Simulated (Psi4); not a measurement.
# C2H6O (ethanol) at r2SCAN/cc-pVDZ

Aim: the vertical ionisation energy of C2H6O (ethanol) at r2SCAN/cc-pVDZ, from 2 runs. 

Program for the calculation: Psi4 1.11.

4 further runs of the same task are left out: 2 that didn't finish, 2 set aside as unsound or not needed.

**1. Starting point**

C2H6O has 9 atoms, charge 0, and is taken as a singlet. As SMILES, `CCO`. Geometry: relaxed at PBE0-D4/def2-TZVP. This is one conformer, not always the lowest.

Bond lengths: C1–C2 1.513 Å, C2–O3 1.413 Å, C1–H4 1.093 Å, C1–H5 1.092 Å, C1–H6 1.095 Å, C2–H7 1.093 Å, C2–H8 1.099 Å, O3–H9 0.961 Å. Some angles: C1–C2–O3 112.9°, C1–C2–H7 110.3°, C1–C2–H8 110.2°, O3–C2–H7 105.5°, O3–C2–H8 110.8°, C2–C1–H4 110.8°, C2–C1–H5 110.6°, C2–C1–H6 111.1°, C2–O3–H9 108.2°, H7–C2–H8 107.0°.

**2. Energy and forces at r2SCAN/cc-pVDZ**

calc.dat reads:

```
memory 1600 MB

molecule mol {
  0 1
  C     -0.536400     0.571600    -0.468400
  C      0.307400    -0.600000    -0.015300
  O      1.205500    -0.261400     1.021600
  H     -1.182000     0.285400    -1.302900
  H      0.097600     1.400900    -0.789000
  H     -1.181600     0.928100     0.340800
  H      0.932300    -0.956600    -0.837500
  H     -0.337800    -1.437600     0.285600
  H      0.695000     0.069600     1.765000
  symmetry c1
  no_reorient
  no_com
}

set basis cc-pVDZ
set puream true
set e_convergence 1e-09
set d_convergence 1e-08
set scf_type pk
set dft_radial_points 99
set dft_spherical_points 590

e, wfn = gradient('r2scan', return_wfn=True)
oeprop(wfn, 'LOWDIN_CHARGES', 'QUADRUPOLE', 'MULLIKEN_CHARGES')
print_variables()
```

The run is started by

```console
$ psi4 -i calc.dat -o calc.out -n 1
```

calc.out (excerpt; [...] marks lines left out):

```text
[...]
  Running in c1 symmetry.
[...]
  Nuclear repulsion =   81.967640095839926
[...]
  Multiplicity = 1
[...]
  Nalpha       = 13
  Nbeta        = 13
[...]
    Number of basis functions: 72
[...]
   @RKS iter   1:  -154.64065828344158   -1.83685e-01   1.09394e-02 DIIS/ADIIS
[...]
   @RKS iter  11:  -154.95161982301386   -2.10321e-12   4.68850e-09 DIIS
[...]
    Orbital Energies [Eh]
    ---------------------
    Doubly Occupied:
       1A    -18.951707     2A    -10.085003     3A    -10.036941
       4A     -0.977067     5A     -0.711674     6A     -0.587113
       7A     -0.463062     8A     -0.416011     9A     -0.395444
      10A     -0.345361    11A     -0.333282    12A     -0.283276
      13A     -0.225063
[...]
  @RKS Final Energy:  -154.95161982301386
   => Energetics <=
    Nuclear Repulsion Energy =             81.9676400958399256
    One-Electron Energy =                -372.1134203329061165
    Two-Electron Energy =                 156.8261596866331615
    DFT Exchange-Correlation Energy =     -21.6319992725808028
    Empirical Dispersion Energy =           0.0000000000000000
    VV10 Nonlocal Energy =                  0.0000000000000000
    Total Energy =                       -154.9516198230138571
[...]
  -Total Gradient:
     Atom            X                  Y                   Z
    ------   -----------------  -----------------  -----------------
       1       -0.001197262268     0.002675334817     0.000288751919
       2        0.001535439743    -0.003463055314    -0.003786844772
       3       -0.011459289900     0.000652172601     0.002467881039
       4        0.003992192550     0.001121415405     0.004745680078
       5       -0.003694151174    -0.004833824683     0.001500129253
       6        0.003535211594    -0.002015817356    -0.004605136367
       7       -0.003792226114     0.002231008055     0.004691142590
       8        0.004931214693     0.005708652544    -0.000755548149
       9        0.006094555738    -0.002063107747    -0.004549041869
[...]
 Multipole Moments:
 ------------------------------------------------------------------------------------
     Multipole            Electronic (a.u.)      Nuclear  (a.u.)        Total (a.u.)
 ------------------------------------------------------------------------------------
 L = 1.  Multiply by 2.5417464519 to convert [e a0] to [Debye]
 Dipole X            :        -14.3687771           13.7827175           -0.5860596
 Dipole Y            :          3.8209489           -3.7261620            0.0947869
 Dipole Z            :         -8.8949762            8.9433179            0.0483417
 Magnitude           :                                                    0.5956403
 L = 2.  Multiply by 1.3450342976 to convert [e a0^2] to [Debye ang]
 Quadrupole XX       :        -81.8893764           64.9516190          -16.9377573
 Quadrupole XY       :         25.9414130          -25.4342731            0.5071399
[...]
  Mulliken Charges: (a.u.)
   Center  Symbol    Alpha    Beta     Spin     Total
       1     C     3.04591  3.04591  0.00000 -0.09182
       2     C     2.94930  2.94930  0.00000  0.10140
       3     O     4.14680  4.14680  0.00000 -0.29360
       4     H     0.48524  0.48524  0.00000  0.02951
       5     H     0.47876  0.47876  0.00000  0.04248
       6     H     0.48744  0.48744  0.00000  0.02513
       7     H     0.48276  0.48276  0.00000  0.03448
       8     H     0.49498  0.49498  0.00000  0.01005
       9     H     0.42881  0.42881  0.00000  0.14237
   Total alpha = 13.00000, Total beta = 13.00000, Total charge = -0.00000
[...]
```

Wall time 1.9 min (1 thread of Intel Xeon at 2.50GHz (Skylake/Cascade Lake), shared host); peak memory 1.1 GiB.

**3. The doublet cation**

c2h6o.py reads:

```python
import psi4

psi4.set_memory('1600 MB')
psi4.set_num_threads(1)
psi4.core.set_output_file('output.dat', False)

mol = psi4.geometry("""
1 2
C
C 1 1.513256
O 2 1.412938 1 112.86893
H 1 1.093206 2 110.80383 3 177.17541
H 1 1.092007 4 108.51623 2 121.63516
H 1 1.094614 5 108.17471 4 -116.39686
H 2 1.092555 3 105.48159 1 120.45205
H 2 1.099271 7 107.03765 3 -118.02958
H 3 0.960633 2 108.22183 7 179.28791
symmetry c1
""")

options = {'basis': 'cc-pVDZ', 'reference': 'uks', 'puream': True, 'e_convergence': 1e-09, 'd_convergence': 1e-08, 'scf_type': 'pk', 'dft_radial_points': 99, 'dft_spherical_points': 590, 'maxiter': 200}
psi4.set_options(options)

energy_value, wavefunction = psi4.gradient('r2scan', molecule=mol, return_wfn=True)
psi4.oeprop(wavefunction, 'QUADRUPOLE', 'DIPOLE', 'MAYER_INDICES')
print('gradient / Eh bohr^-1')
print(energy_value.np.round(6))
print(f'energy = {wavefunction.energy():.10f} Eh')
```

The run is started by

```console
$ python c2h6o.py
```

output.dat (excerpt; [...] marks lines left out):

```text
[...]
  Running in c1 symmetry.
[...]
  Nuclear repulsion =   81.967654430187395
[...]
  Multiplicity = 2
[...]
  Nalpha       = 13
  Nbeta        = 12
[...]
    Number of basis functions: 72
[...]
   @UKS iter   1:  -154.37779138445802    7.91823e-02   8.48857e-03 DIIS/ADIIS
[...]
   @UKS iter  15:  -154.57897586444923   -4.83169e-13   2.15295e-09 DIIS
[...]
   @S^2 Observed:                7.541678917E-01
[...]
    Orbital Energies [Eh]
    ---------------------
    Alpha Occupied:
       1A    -19.370333     2A    -10.379612     3A    -10.289594
       4A     -1.359857     5A     -0.995439     6A     -0.877266
       7A     -0.784935     8A     -0.718936     9A     -0.710956
      10A     -0.635660    11A     -0.593433    12A     -0.588139
      13A     -0.561741
    Alpha Virtual:
      14A     -0.188523    15A     -0.131256    16A     -0.105586
      17A     -0.093038    18A     -0.067358    19A     -0.042194
      20A     -0.034860    21A     -0.021606    22A      0.187623
      23A      0.203193    24A      0.228582    25A      0.236632
[...]
  @UKS Final Energy:  -154.57897586444923
   => Energetics <=
    Nuclear Repulsion Energy =             81.9676544301873946
    One-Electron Energy =                -364.3001034162726910
    Two-Electron Energy =                 149.0059104397255396
    DFT Exchange-Correlation Energy =     -21.2524373180894735
    Empirical Dispersion Energy =           0.0000000000000000
    VV10 Nonlocal Energy =                  0.0000000000000000
    Total Energy =                       -154.5789758644492338
[...]
  -Total Gradient:
     Atom            X                  Y                   Z
    ------   -----------------  -----------------  -----------------
       1       -0.019666985180     0.009699638361     0.021730096272
       2        0.046948352702     0.011160138261    -0.013810355113
       3        0.011216639054    -0.034552882992    -0.002032872479
       4       -0.002116286760    -0.008370090476    -0.006501380617
       5        0.007290529210     0.005527149919    -0.004466978334
       6       -0.003955254819     0.000862126910     0.006136530892
       7        0.002539753564    -0.001085140729    -0.007864023928
       8       -0.019684846302    -0.002153806190    -0.002885526482
       9       -0.022554446038     0.018937969969     0.009656875302
[...]
```

Standard output:

```text
gradient / Eh bohr^-1
[[-0.019667  0.0097    0.02173 ]
 [ 0.046948  0.01116  -0.01381 ]
 [ 0.011217 -0.034553 -0.002033]
 [-0.002116 -0.00837  -0.006501]
 [ 0.007291  0.005527 -0.004467]
 [-0.003955  0.000862  0.006137]
 [ 0.00254  -0.001085 -0.007864]
 [-0.019685 -0.002154 -0.002886]
 [-0.022554  0.018938  0.009657]]
energy = -154.5789758644 Eh
```

Wall time 3.4 min (1 thread of Intel Xeon at 2.50GHz (Skylake/Cascade Lake), shared host); peak memory 1.1 GiB.

**4. Results**

Level: r2SCAN/cc-pVDZ.

```
                                          quantity          value
                       singlet C2H6O: total energy  -154.95162 Eh
                      singlet C2H6O: dipole moment         1.51 D
                        singlet C2H6O: HOMO energy       -6.12 eV
                        singlet C2H6O: LUMO energy        1.69 eV
                      singlet C2H6O: HOMO–LUMO gap        7.81 eV
           singlet C2H6O: largest force on an atom     0.604 eV/Å
                      doublet cation: total energy  -154.57898 Eh
doublet cation: HOMO energy (highest over α and β)      -15.19 eV
 doublet cation: LUMO energy (lowest over α and β)      -13.92 eV
                              doublet cation: ⟨S²⟩          0.754
          doublet cation: largest force on an atom     2.581 eV/Å
vertical ionisation energy (to the doublet cation)      10.140 eV
```

What this shows: Removing an electron at fixed nuclei costs 10.14 eV (234 kcal/mol). The largest force (singlet C2H6O) is 0.60 eV/Å: the shape isn't a stationary point for this species at this level. −ε(HOMO) before ionisation, 6.12 eV, is 4.02 eV below this ionisation energy.
